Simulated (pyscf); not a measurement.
Thermochemistry of product channels of Cl–Hf(Cl)(Cl)–SeH + H atom (H•) on the doublet surface, in kcal/mol, from ωB97M-D3(BJ)/def2-TZVP energies (ideal gas, 1 atm, RRHO with modes under 100 cm⁻¹ raised to 100, one conformer, R ln 2 for chiral ones without a mode under 150 cm⁻¹). Structures and frequencies: ωB97X-D3(BJ)/def2-SVP in PySCF.

| products | ΔE | ΔH(298 K) | ΔG(900 K) | ΔG(1200 K) |
|---|---|---|---|---|
| SeH• + Cl–HfH(Cl)–Cl | +2.5 | +4.2 | +0.5 | +0.2 |
| [Cl–Hf(Cl)(Cl)–Se]• + hydrogen (H₂) | -25.6 | -23.7 | -24.5 | -24.3 |

These are energies of the channels, which say nothing of barriers. Left out: orbital degeneracy and the spin-orbit lowering of SeH, which is large for Br, Se, Te and I. Open-shell species with a d-block atom are single-reference here; other states, and whether the spin sits on metal or ligand, were not checked. Elements up to Kr have no core potential and no relativistic terms here. Elements past Kr carry the def2 core potentials, without spin-orbit coupling.
